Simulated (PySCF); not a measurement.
Input for PySCF:
```python
from pyscf import gto, scf, dft

mol = gto.Mole()
mol.atom = '''
    Si   -0.00000000   -0.00000000   -0.54026507
    O     0.00000000    0.00000000    0.94546388
'''
mol.basis = '3-21g'
mol.charge = 3
mol.spin = 1
mol.verbose = 5
mol.build()

mf = dft.UKS(mol)
mf.xc = 'blyp'
mf.kernel()
```

What does this run give for the Mulliken (on the basis functions themselves) charges in atom order, HOMO energy?


```
Item                                                                            Value
------------------------------------------------------------------  -----------------
Mulliken (on the basis functions themselves) charges in atom order  Si1 2.67, O2 0.33
HOMO energy                                                                 -35.99 eV
```

These values belong to the state on which the SCF converged, which isn't shown to be the lowest.
